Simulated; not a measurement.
Two isomers of C3H6OS: A = `C=C(S)OC`, B = `CCSC=O`.

Isolated molecules relaxed with PBE0-D4/def2-TZVP; ΔE leaves out vibrations. CBS: MP2 limit from def2 TZ/QZ plus the TZ coupled-cluster correction, frozen cores. Functionals use def2-TZVPP. B3LYP here is the variant with VWN-RPA as its local correlation; programs differ in this. Each species was taken in one conformer, which may not be the lowest.

Problem. Which isomer does CCSD(T)/CBS put lower? Give the gap. (Estimate.)

Solution. The program gave: B, by 101.6 kJ/mol.

Problem. Give E(B) − E(A) in kJ/mol with HF/def2-TZVPP, r2SCAN-D4, CCSD(T)/def2-TZVPP, ωB97M-V, MP2/def2-TZVPP, CCSD/def2-TZVPP, B3LYP. (Best estimate.)

Solution. The calculation gave: HF/def2-TZVPP -95.6, r2SCAN-D4 -109.9, CCSD(T)/def2-TZVPP -101.3, ωB97M-V -100.5, MP2/def2-TZVPP -107.2, CCSD/def2-TZVPP -98.3, B3LYP -103.2. None reverses the order clearly.

Largest T1 diagnostic: 0.015.

From PBE to PBE0 (25 % exact exchange), in def2-TZVPP and without D4, E(B) − E(A) moves by +6.3 kJ/mol. In def2-TZVPP, CCSD(T) changes the Hartree–Fock value by −5.6 kJ/mol (the triples alone add −3.0 kJ/mol) and MP2 changes it by −11.6 kJ/mol.

Wall times of runs on species here (11 atoms): PBE0-D4/def2-TZVPP single point (2 runs), 2.1 to 2.5 s each; B97M-V/def2-TZVPP single point, 8 s; PBE0-D4/def2-TZVP relaxation (2 runs), 20 to 24 s each; PBE0-D4/def2-TZVP vibrational analysis, 2 min. They ran on 4 threads of Arm Neoverse V2. The hosts were shared, so the times are rough. The program was a development build.
